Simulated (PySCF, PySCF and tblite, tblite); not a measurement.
# C₆H₁₀: conformers and averaged spectra, part 2 of 4

PySCF and tblite. Atoms count from 0.

## (10) Shieldings, conformer 1: PBE0/pcSseg-1

What the job is given:

```
{"job": {"xc": "PBE0", "basis": "pcSseg-1", "kind": "nmr", "pop": true}, "charge": 0, "multiplicity": 1}
C     -3.088685     0.373512     0.395364
C     -2.171646     0.172262    -0.370370
C     -1.056086    -0.080402    -1.275069
C      0.244955    -0.460261    -0.561262
C      0.798978     0.638301     0.334219
C      2.079440     0.237124     1.048318
H     -3.905979     0.552829     1.068680
H     -1.344958    -0.882771    -1.974794
H     -0.890224     0.818687    -1.894795
H      0.073324    -1.372812     0.035153
H      0.992993    -0.727421    -1.327407
H      0.978046     1.543181    -0.273806
H      0.029758     0.920119     1.073275
H      1.917773    -0.642325     1.692431
H      2.458454     1.049777     1.686281
H      2.876257    -0.022366     0.332369
```

The log of the run:

```text
coarse grid: 12720 points
cycle   1  E = -234.1827259783  dE =  4.546e-01  |g| = 4.157e-01  |ddm| = 3.500e+00
cycle   2  E = -234.1848792553  dE = -2.153e-03  |g| = 4.141e-01  |ddm| = 9.013e-01
cycle   3  E = -234.2303452033  dE = -4.547e-02  |g| = 4.115e-02  |ddm| = 4.052e-01
cycle   4  E = -234.2306699605  dE = -3.248e-04  |g| = 1.879e-02  |ddm| = 5.163e-02
cycle   5  E = -234.2307439281  dE = -7.397e-05  |g| = 8.496e-03  |ddm| = 2.028e-02
cycle   6  E = -234.2307586227  dE = -1.469e-05  |g| = 3.337e-03  |ddm| = 7.529e-03
cycle   7  E = -234.2307614638  dE = -2.841e-06  |g| = 2.637e-04  |ddm| = 2.471e-03
final grid: 120968 points
cycle   8  E = -234.2687885491  dE = -3.059e-05  |g| = 7.375e-03  |ddm| = 3.567e-02
cycle   9  E = -234.2687842805  dE =  4.269e-06  |g| = 8.467e-03  |ddm| = 1.374e-02
cycle  10  E = -234.2688025834  dE = -1.830e-05  |g| = 1.466e-03  |ddm| = 7.389e-03
cycle  11  E = -234.2688030946  dE = -5.112e-07  |g| = 3.356e-04  |ddm| = 1.144e-03
cycle  12  E = -234.2688031208  dE = -2.621e-08  |g| = 9.469e-05  |ddm| = 3.156e-04
cycle  13  E = -234.2688031231  dE = -2.264e-09  |g| = 1.387e-05  |ddm| = 9.071e-05
cycle  14  E = -234.2688031231  dE = -4.064e-11  |g| = 4.042e-06  |ddm| = 1.384e-05
converged SCF energy = -234.2688031231

GIAO shielding tensors (ppm)
atom      isotropic    diamagn.    paramagn.     s11        s22        s33       span
  0 C      109.374     258.206    -148.831     34.826     39.751    253.545    218.719
  1 C       97.005     263.329    -166.324     -5.210      1.871    294.353    299.563
  2 C      163.375     246.784     -83.409    151.310    163.560    175.255     23.944
  3 C      151.109     249.046     -97.937    138.758    148.879    165.691     26.933
  4 C      159.896     247.954     -88.059    146.333    163.007    170.348     24.016
  5 C      168.137     245.251     -77.114    157.168    161.284    185.958     28.790
  6 H       29.455      33.044      -3.589     24.213     24.526     39.626     15.414
  7 H       28.882      26.907       1.975     23.203     27.935     35.509     12.306
  8 H       29.237      28.300       0.936     24.657     28.209     34.844     10.187
  9 H       30.036      32.068      -2.032     25.790     29.936     34.381      8.591
 10 H       30.113      31.861      -1.748     25.338     29.644     35.357     10.020
 11 H       30.316      31.497      -1.181     25.402     30.066     35.480     10.078
 12 H       29.428      32.012      -2.585     23.874     30.296     34.113     10.238
 13 H       30.399      29.305       1.095     26.237     28.597     36.364     10.127
 14 H       30.018      27.806       2.211     25.468     27.337     37.248     11.780
 15 H       30.390      28.702       1.688     26.289     28.369     36.514     10.225
```

Run time: 17 s. Hardware: 1 thread of Arm Neoverse V2, shared host; peak memory 0.87 GiB.

Key values: HOMO -7.61 eV, LUMO 1.03 eV; dipole 0.72 D.

The fields below are evaluated on a grid from the run's orbitals.

Frontier orbitals at PBE0/pcSseg-1, with the share of their density that lies nearest to each atom:

```tsv
orbital	energy (eV)	lies on
HOMO	-7.61	C0, C1 about 40 % each
LUMO	1.03	C0, C1 about 19 % each; H8, H10 about 11 % each; H6, H7 about 7 % each
```

ELF in a plane through or near 9 of the atoms.

Ten even steps from ' ' (0.00) to '@' (1.00):
```
                                                        
                                                        
                                                        
                        ..        ....                  
                    ::##@@##    --%%@@**..              
                    **@@@@@@....##@@@@@@==              
            ::--    ==@@@@@@----##@@@@%%::              
          %%@@@@%%..  ++%%****%%::==##::                
        ..@@@@@@@@==  ::**::==@@--==##++----::          
          %%@@@@@@**==++%%##++****@@##++****==..        
          ..++##::..%%**++**..  --++::::%%%%**--        
          ..==**--::##****##::  --######++****::        
          --##%%##++----%%@@**  ::##%%--@@--##::        
          --%%%%**::  ..%%@@**  ..++****##@@@@##..      
          ..==++--      --##::    --==**@@@@@@@@::      
                                    ..::##@@@@##        
                                        ..++**..        
                                                        
                                                        
                                                        
```
The map spans 12.2 Å across and 9.3 Å up, centred on the molecule. Atoms in the plane (x, y in Å): C0 (2.9, -1.2), C1 (2.2, -0.2), C2 (1.3, 1.0), C3 (-0.1, 0.8), C5 (-2.3, -0.5), H6 (3.5, -2.0), H7 (1.8, 1.8), H10 (-0.6, 1.7), H15 (-2.9, 0.4).

On the surface of density 0.002 e/bohr³ the electrostatic potential runs from -0.93 V near C0 to 1.19 V near H6.

## (11) Single-point energy, conformer 1: PBE0/def2-TZVP

Changed since step 10:

```diff
@@ -1,2 +1,2 @@
-{"job": {"xc": "PBE0", "basis": "pcSseg-1", "kind": "nmr", "pop": true}, "charge": 0, "multiplicity": 1}
+{"job": {"xc": "PBE0", "basis": "def2-TZVP", "kind": "sp"}, "charge": 0, "multiplicity": 1}
 C     -3.088685     0.373512     0.395364
```

The log of the run:

```text
coarse grid: 12720 points
cycle   1  E = -234.3409916705  dE =  4.439e-01  |g| = 4.463e-01  |ddm| = 3.213e+00
cycle   2  E = -234.3393120289  dE =  1.680e-03  |g| = 4.550e-01  |ddm| = 9.022e-01
cycle   3  E = -234.3939474511  dE = -5.464e-02  |g| = 4.332e-02  |ddm| = 4.899e-01
cycle   4  E = -234.3943012711  dE = -3.538e-04  |g| = 2.070e-02  |ddm| = 5.847e-02
cycle   5  E = -234.3944068734  dE = -1.056e-04  |g| = 3.337e-03  |ddm| = 2.109e-02
cycle   6  E = -234.3944093581  dE = -2.485e-06  |g| = 1.116e-03  |ddm| = 5.081e-03
final grid: 120968 points
cycle   7  E = -234.3805406921  dE = -6.635e-05  |g| = 7.503e-03  |ddm| = 1.415e-01
cycle   8  E = -234.3805368485  dE =  3.844e-06  |g| = 8.408e-03  |ddm| = 1.412e-02
cycle   9  E = -234.3805541349  dE = -1.729e-05  |g| = 1.408e-03  |ddm| = 6.807e-03
cycle  10  E = -234.3805545483  dE = -4.134e-07  |g| = 5.760e-04  |ddm| = 1.203e-03
cycle  11  E = -234.3805546275  dE = -7.917e-08  |g| = 1.318e-04  |ddm| = 4.277e-04
cycle  12  E = -234.3805546319  dE = -4.410e-09  |g| = 2.204e-05  |ddm| = 1.301e-04
cycle  13  E = -234.3805546320  dE = -1.101e-10  |g| = 4.532e-06  |ddm| = 2.863e-05
converged SCF energy = -234.3805546320
```

Run time: 13 s. Hardware: 1 thread of Arm Neoverse V2, shared host; peak memory 0.96 GiB.

This run: HOMO -7.59 eV, LUMO 0.87 eV; dipole 0.77 D.

## (12) Shieldings, conformer 2: PBE0/pcSseg-1

What the job is given:

```
{"job": {"xc": "PBE0", "basis": "pcSseg-1", "kind": "nmr", "pop": false}, "charge": 0, "multiplicity": 1}
C     -3.512686     0.693094     0.945300
C     -2.505285     0.072551     0.686413
C     -1.281255    -0.653219     0.374749
C     -0.049265     0.246818     0.258958
C      1.217714    -0.528564    -0.070829
C      2.448117     0.356561    -0.186045
H     -4.407090     1.241856     1.174737
H     -1.109835    -1.419381     1.151457
H     -1.424628    -1.208882    -0.568858
H     -0.233750     1.011720    -0.514383
H      0.083477     0.798305     1.205279
H      1.384700    -1.298223     0.703681
H      1.068809    -1.082532    -1.014853
H      2.641916     0.895014     0.755590
H      2.323220     1.113470    -0.977066
H      3.348245    -0.229642    -0.425524
```

The log of the run:

```text
coarse grid: 12720 points
cycle   1  E = -234.1827312961  dE =  4.557e-01  |g| = 4.125e-01  |ddm| = 3.558e+00
cycle   2  E = -234.1867117858  dE = -3.980e-03  |g| = 4.028e-01  |ddm| = 9.177e-01
cycle   3  E = -234.2295085606  dE = -4.280e-02  |g| = 4.306e-02  |ddm| = 3.854e-01
cycle   4  E = -234.2297877001  dE = -2.791e-04  |g| = 2.695e-02  |ddm| = 5.578e-02
cycle   5  E = -234.2299311552  dE = -1.435e-04  |g| = 1.278e-02  |ddm| = 2.508e-02
cycle   6  E = -234.2299702825  dE = -3.913e-05  |g| = 2.254e-03  |ddm| = 1.040e-02
cycle   7  E = -234.2299716042  dE = -1.322e-06  |g| = 2.976e-04  |ddm| = 2.019e-03
final grid: 120968 points
cycle   8  E = -234.2687647708  dE = -3.073e-05  |g| = 7.268e-03  |ddm| = 3.568e-02
cycle   9  E = -234.2687615728  dE =  3.198e-06  |g| = 8.134e-03  |ddm| = 1.351e-02
cycle  10  E = -234.2687786476  dE = -1.707e-05  |g| = 1.178e-03  |ddm| = 6.998e-03
cycle  11  E = -234.2687789687  dE = -3.211e-07  |g| = 3.728e-04  |ddm| = 1.036e-03
cycle  12  E = -234.2687790007  dE = -3.206e-08  |g| = 1.028e-04  |ddm| = 3.278e-04
cycle  13  E = -234.2687790034  dE = -2.663e-09  |g| = 1.349e-05  |ddm| = 9.669e-05
cycle  14  E = -234.2687790034  dE = -3.701e-11  |g| = 4.752e-06  |ddm| = 1.294e-05
converged SCF energy = -234.2687790034

GIAO shielding tensors (ppm)
atom      isotropic    diamagn.    paramagn.     s11        s22        s33       span
  0 C      110.667     258.043    -147.376     39.009     39.300    253.693    214.684
  1 C       97.087     257.709    -160.622     -5.905      0.726    296.440    302.345
  2 C      162.709     248.487     -85.778    145.929    161.233    180.965     35.036
  3 C      149.159     249.843    -100.684    128.610    145.982    172.886     44.277
  4 C      157.716     247.451     -89.734    145.995    155.168    171.986     25.991
  5 C      168.088     244.730     -76.642    156.806    161.631    185.827     29.021
  6 H       29.468      32.863      -3.395     24.385     24.422     39.596     15.211
  7 H       29.244      28.004       1.240     23.928     29.694     34.110     10.182
  8 H       29.243      28.636       0.607     23.922     29.708     34.100     10.178
  9 H       29.926      32.546      -2.620     25.554     30.708     33.516      7.962
 10 H       29.925      32.267      -2.343     25.555     30.706     33.513      7.958
 11 H       30.184      30.927      -0.743     25.295     30.225     35.032      9.737
 12 H       30.181      31.274      -1.093     25.295     30.216     35.031      9.736
 13 H       30.337      28.634       1.703     26.262     28.546     36.203      9.941
 14 H       30.336      28.926       1.410     26.262     28.547     36.200      9.938
 15 H       30.069      26.972       3.097     25.540     27.294     37.375     11.835
```

It took 11 s on 1 thread of Arm Neoverse V2, shared host; peak memory 0.86 GiB.

In short: HOMO -7.62 eV, LUMO 1.13 eV; dipole 0.91 D.

## (13) Single-point energy, conformer 2: PBE0/def2-TZVP

Changed since step 12:

```diff
@@ -1,2 +1,2 @@
-{"job": {"xc": "PBE0", "basis": "pcSseg-1", "kind": "nmr", "pop": false}, "charge": 0, "multiplicity": 1}
+{"job": {"xc": "PBE0", "basis": "def2-TZVP", "kind": "sp"}, "charge": 0, "multiplicity": 1}
 C     -3.512686     0.693094     0.945300
```

The log of the run:

```text
coarse grid: 12720 points
cycle   1  E = -234.3415506481  dE =  4.446e-01  |g| = 4.428e-01  |ddm| = 3.485e+00
cycle   2  E = -234.3424334622  dE = -8.828e-04  |g| = 4.414e-01  |ddm| = 9.340e-01
cycle   3  E = -234.3936406360  dE = -5.121e-02  |g| = 4.213e-02  |ddm| = 4.995e-01
cycle   4  E = -234.3939116347  dE = -2.710e-04  |g| = 2.585e-02  |ddm| = 4.979e-02
cycle   5  E = -234.3940527850  dE = -1.412e-04  |g| = 1.090e-02  |ddm| = 2.361e-02
cycle   6  E = -234.3940794141  dE = -2.663e-05  |g| = 3.035e-03  |ddm| = 8.035e-03
cycle   7  E = -234.3940817406  dE = -2.327e-06  |g| = 3.551e-04  |ddm| = 2.778e-03
final grid: 120968 points
cycle   8  E = -234.3807654757  dE = -6.347e-05  |g| = 7.429e-03  |ddm| = 1.225e-01
cycle   9  E = -234.3807627779  dE =  2.698e-06  |g| = 8.029e-03  |ddm| = 1.328e-02
cycle  10  E = -234.3807791506  dE = -1.637e-05  |g| = 1.042e-03  |ddm| = 6.939e-03
cycle  11  E = -234.3807793537  dE = -2.031e-07  |g| = 5.603e-04  |ddm| = 9.710e-04
cycle  12  E = -234.3807794252  dE = -7.154e-08  |g| = 1.568e-04  |ddm| = 4.125e-04
cycle  13  E = -234.3807794314  dE = -6.190e-09  |g| = 2.034e-05  |ddm| = 1.407e-04
cycle  14  E = -234.3807794315  dE = -9.089e-11  |g| = 5.216e-06  |ddm| = 2.462e-05
converged SCF energy = -234.3807794315
```

Wall time 12 s (1 thread of Arm Neoverse V2, shared host); peak memory 0.94 GiB.

Key values: HOMO -7.59 eV, LUMO 0.93 eV; dipole 0.97 D.

## (14) Shieldings, conformer 3: PBE0/pcSseg-1

What the job is given:

```
{"job": {"xc": "PBE0", "basis": "pcSseg-1", "kind": "nmr", "pop": false}, "charge": 0, "multiplicity": 1}
C      3.470187    -0.332053    -0.488733
C      2.360420    -0.313714    -0.003651
C      1.018495    -0.273738     0.561896
C      0.059099     0.632387    -0.216235
C     -1.331597     0.727306     0.402194
C     -2.112991    -0.578618     0.410880
H      4.455555    -0.352185    -0.915390
H      0.623260    -1.302973     0.603667
H      1.080792     0.069001     1.610225
H      0.504148     1.638379    -0.280327
H     -0.015718     0.264920    -1.254179
H     -1.244190     1.113969     1.433419
H     -1.905397     1.487958    -0.152976
H     -1.627790    -1.349830     1.029564
H     -2.214710    -0.988215    -0.607332
H     -3.127161    -0.433648     0.812980
```

The log of the run:

```text
coarse grid: 12720 points
cycle   1  E = -234.1823303030  dE =  4.536e-01  |g| = 4.126e-01  |ddm| = 3.557e+00
cycle   2  E = -234.1863207938  dE = -3.990e-03  |g| = 4.027e-01  |ddm| = 9.266e-01
cycle   3  E = -234.2291283849  dE = -4.281e-02  |g| = 4.168e-02  |ddm| = 3.880e-01
cycle   4  E = -234.2294397560  dE = -3.114e-04  |g| = 2.139e-02  |ddm| = 5.445e-02
cycle   5  E = -234.2295295565  dE = -8.980e-05  |g| = 1.050e-02  |ddm| = 2.209e-02
cycle   6  E = -234.2295544571  dE = -2.490e-05  |g| = 2.897e-03  |ddm| = 8.796e-03
cycle   7  E = -234.2295566447  dE = -2.188e-06  |g| = 3.156e-04  |ddm| = 2.341e-03
final grid: 120968 points
cycle   8  E = -234.2676657405  dE = -3.461e-05  |g| = 7.378e-03  |ddm| = 4.089e-02
cycle   9  E = -234.2676613374  dE =  4.403e-06  |g| = 8.528e-03  |ddm| = 1.408e-02
cycle  10  E = -234.2676798034  dE = -1.847e-05  |g| = 1.559e-03  |ddm| = 7.309e-03
cycle  11  E = -234.2676803848  dE = -5.814e-07  |g| = 3.961e-04  |ddm| = 1.287e-03
cycle  12  E = -234.2676804211  dE = -3.630e-08  |g| = 1.012e-04  |ddm| = 3.782e-04
cycle  13  E = -234.2676804237  dE = -2.584e-09  |g| = 1.637e-05  |ddm| = 1.073e-04
cycle  14  E = -234.2676804238  dE = -5.986e-11  |g| = 4.606e-06  |ddm| = 1.896e-05
converged SCF energy = -234.2676804238

GIAO shielding tensors (ppm)
atom      isotropic    diamagn.    paramagn.     s11        s22        s33       span
  0 C      110.511     257.943    -147.433     38.560     38.858    254.114    215.554
  1 C       96.795     257.752    -160.957     -6.352      0.184    296.554    302.905
  2 C      165.637     249.885     -84.248    148.243    169.181    179.487     31.244
  3 C      151.294     248.245     -96.952    138.138    147.834    167.910     29.771
  4 C      159.702     246.017     -86.315    153.022    156.329    169.756     16.735
  5 C      170.664     246.651     -75.988    156.472    170.595    184.924     28.452
  6 H       29.483      32.777      -3.294     24.380     24.398     39.670     15.290
  7 H       28.959      29.597      -0.638     22.787     30.529     33.560     10.773
  8 H       29.542      28.292       1.250     24.027     29.925     34.674     10.647
  9 H       29.605      31.071      -1.466     24.650     29.505     34.661     10.011
 10 H       29.954      31.757      -1.803     25.875     29.810     34.177      8.303
 11 H       30.178      30.135       0.043     25.741     29.148     35.645      9.903
 12 H       29.763      29.650       0.113     24.350     28.585     36.354     12.004
 13 H       30.317      29.683       0.634     25.457     30.146     35.349      9.892
 14 H       30.639      29.414       1.225     26.745     28.473     36.700      9.955
 15 H       30.187      27.335       2.853     25.713     27.369     37.480     11.767
```

Run time: 12 s. Hardware: 1 thread of Arm Neoverse V2, shared host; peak memory 0.86 GiB.

This run: HOMO -7.60 eV, LUMO 1.16 eV; dipole 0.94 D.

## (15) Single-point energy, conformer 3: PBE0/def2-TZVP

Changed since step 14:

```diff
@@ -1,2 +1,2 @@
-{"job": {"xc": "PBE0", "basis": "pcSseg-1", "kind": "nmr", "pop": false}, "charge": 0, "multiplicity": 1}
+{"job": {"xc": "PBE0", "basis": "def2-TZVP", "kind": "sp"}, "charge": 0, "multiplicity": 1}
 C      3.470187    -0.332053    -0.488733
```

The log of the run:

```text
coarse grid: 12720 points
cycle   1  E = -234.3404654925  dE =  4.427e-01  |g| = 4.429e-01  |ddm| = 3.518e+00
cycle   2  E = -234.3412445763  dE = -7.791e-04  |g| = 4.419e-01  |ddm| = 9.376e-01
cycle   3  E = -234.3925741470  dE = -5.133e-02  |g| = 4.153e-02  |ddm| = 4.978e-01
cycle   4  E = -234.3928806139  dE = -3.065e-04  |g| = 2.157e-02  |ddm| = 5.393e-02
cycle   5  E = -234.3929956207  dE = -1.150e-04  |g| = 4.779e-03  |ddm| = 2.197e-02
cycle   6  E = -234.3929983740  dE = -2.753e-06  |g| = 3.330e-03  |ddm| = 5.994e-03
cycle   7  E = -234.3930010837  dE = -2.710e-06  |g| = 4.655e-04  |ddm| = 2.075e-03
final grid: 120968 points
cycle   8  E = -234.3795017749  dE = -7.151e-05  |g| = 7.476e-03  |ddm| = 1.276e-01
cycle   9  E = -234.3794990768  dE =  2.698e-06  |g| = 8.105e-03  |ddm| = 1.464e-02
cycle  10  E = -234.3795157140  dE = -1.664e-05  |g| = 7.946e-04  |ddm| = 6.882e-03
cycle  11  E = -234.3795158303  dE = -1.164e-07  |g| = 4.438e-04  |ddm| = 9.985e-04
cycle  12  E = -234.3795158706  dE = -4.025e-08  |g| = 2.002e-04  |ddm| = 3.549e-04
cycle  13  E = -234.3795158804  dE = -9.776e-09  |g| = 2.679e-05  |ddm| = 1.536e-04
cycle  14  E = -234.3795158805  dE = -1.731e-10  |g| = 5.408e-06  |ddm| = 3.084e-05
converged SCF energy = -234.3795158805
```

Wall time 13 s (1 thread of Arm Neoverse V2, shared host); peak memory 0.97 GiB.

Key values: HOMO -7.57 eV, LUMO 0.97 eV; dipole 1.02 D.

## (16) Shieldings, conformer 4: PBE0/pcSseg-1

What the job is given:

```
{"job": {"xc": "PBE0", "basis": "pcSseg-1", "kind": "nmr", "pop": false}, "charge": 0, "multiplicity": 1}
C      2.625605     1.185332     0.329434
C      1.858532     0.262337     0.494866
C      0.921591    -0.840352     0.672621
C     -0.026738    -1.043009    -0.516042
C     -0.871071     0.175445    -0.872907
C     -1.783599     0.656697     0.244945
H      3.310431     2.000720     0.189763
H      1.491830    -1.767967     0.848653
H      0.341817    -0.666155     1.595221
H      0.568135    -1.342159    -1.394381
H     -0.685418    -1.896531    -0.279302
H     -0.201311     0.996432    -1.181160
H     -1.476399    -0.072562    -1.760944
H     -2.449052    -0.148707     0.597783
H     -2.420770     1.488163    -0.092305
H     -1.211180     1.021261     1.112345
```

The log of the run:

```text
coarse grid: 12720 points
cycle   1  E = -234.1812256735  dE =  4.552e-01  |g| = 4.166e-01  |ddm| = 3.501e+00
cycle   2  E = -234.1823847102  dE = -1.159e-03  |g| = 4.194e-01  |ddm| = 9.046e-01
cycle   3  E = -234.2289447084  dE = -4.656e-02  |g| = 4.266e-02  |ddm| = 4.140e-01
cycle   4  E = -234.2292995704  dE = -3.549e-04  |g| = 1.746e-02  |ddm| = 5.167e-02
cycle   5  E = -234.2293613319  dE = -6.176e-05  |g| = 8.264e-03  |ddm| = 2.052e-02
cycle   6  E = -234.2293760265  dE = -1.469e-05  |g| = 3.452e-03  |ddm| = 7.299e-03
cycle   7  E = -234.2293789522  dE = -2.926e-06  |g| = 2.796e-04  |ddm| = 2.669e-03
final grid: 120968 points
cycle   8  E = -234.2680086518  dE = -3.476e-05  |g| = 7.602e-03  |ddm| = 3.384e-02
cycle   9  E = -234.2680024095  dE =  6.242e-06  |g| = 9.113e-03  |ddm| = 1.441e-02
cycle  10  E = -234.2680231612  dE = -2.075e-05  |g| = 1.882e-03  |ddm| = 8.096e-03
cycle  11  E = -234.2680240101  dE = -8.488e-07  |g| = 3.769e-04  |ddm| = 1.437e-03
cycle  12  E = -234.2680240436  dE = -3.355e-08  |g| = 9.047e-05  |ddm| = 3.437e-04
cycle  13  E = -234.2680240457  dE = -2.048e-09  |g| = 1.922e-05  |ddm| = 1.026e-04
cycle  14  E = -234.2680240458  dE = -8.936e-11  |g| = 4.051e-06  |ddm| = 2.231e-05
converged SCF energy = -234.2680240458

GIAO shielding tensors (ppm)
atom      isotropic    diamagn.    paramagn.     s11        s22        s33       span
  0 C      109.260     258.182    -148.923     33.011     38.842    255.926    222.915
  1 C       98.274     263.836    -165.562     -2.771      3.112    294.482    297.253
  2 C      167.687     247.205     -79.518    150.674    168.040    184.347     33.673
  3 C      154.014     247.293     -93.279    145.802    154.929    161.311     15.509
  4 C      163.697     246.708     -83.011    155.365    164.297    171.429     16.064
  5 C      171.761     247.345     -75.584    157.628    172.059    185.596     27.968
  6 H       29.484      33.028      -3.543     24.140     24.444     39.869     15.729
  7 H       29.073      26.772       2.302     23.278     27.986     35.956     12.678
  8 H       28.973      29.431      -0.458     25.092     27.923     33.903      8.812
  9 H       29.687      30.325      -0.638     24.888     28.284     35.888     11.001
 10 H       30.170      30.738      -0.568     25.608     28.614     36.289     10.680
 11 H       29.440      31.326      -1.886     25.400     28.605     34.314      8.914
 12 H       29.983      29.969       0.014     24.501     28.591     36.857     12.356
 13 H       30.805      29.460       1.345     26.803     28.275     37.335     10.532
 14 H       30.182      28.508       1.674     25.790     27.287     37.470     11.681
 15 H       30.127      30.666      -0.538     25.228     30.125     35.029      9.801
```

It took 12 s on 1 thread of Arm Neoverse V2, shared host; peak memory 0.86 GiB.

Key values: HOMO -7.63 eV, LUMO 1.04 eV; dipole 0.71 D.

(Part 2 of 4 ends here.)
